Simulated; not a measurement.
Input:

```yaml
crystal:
  periodic: [false, false, false]
  atoms:
    - { symbol: B, position_ang: [-0.062588, -0.103916, 0.041366] }
    - { symbol: C, position_ang: [-0.008542, 0.055961, 1.596967] }
    - { symbol: H, position_ang: [-0.981052, 0.03589, 2.098215] }
    - { symbol: H, position_ang: [0.66378, -0.66407, 2.076353] }
    - { symbol: H, position_ang: [0.439263, 1.043331, 1.795852] }
    - { symbol: H, position_ang: [0.965944, -0.330133, -0.539581] }
    - { symbol: C, position_ang: [-1.375336, 0.008953, -0.802204] }
    - { symbol: H, position_ang: [-1.656529, -1.021055, -1.078466] }
    - { symbol: H, position_ang: [-2.228837, 0.44373, -0.273123] }
    - { symbol: H, position_ang: [-1.230701, 0.531309, -1.754579] }
basis:
  gaussian: { orbitals: "6-31G*" }
hamiltonian:
  xc: cam_b3lyp
md:
  timestep: 1.0
  n_steps: 150
  ensemble: nve
  temperature: 50.0
  initial_velocities: maxwell_boltzmann
  seed: 618864
```

Launched with:

```bash
$ dft run input.yaml --threads 1 --pin off --max-ram 2048MiB --backend cpu --events-out ev --progress --plain --runs-dir out
```

Hardware: 1 thread of Arm Neoverse V2, with other jobs on the host.

**Question.** Roughly how long does this run take, and how much memory?

**Answer.** 4.1 min, with a peak of 0.12 GiB, for 151 ionic steps.
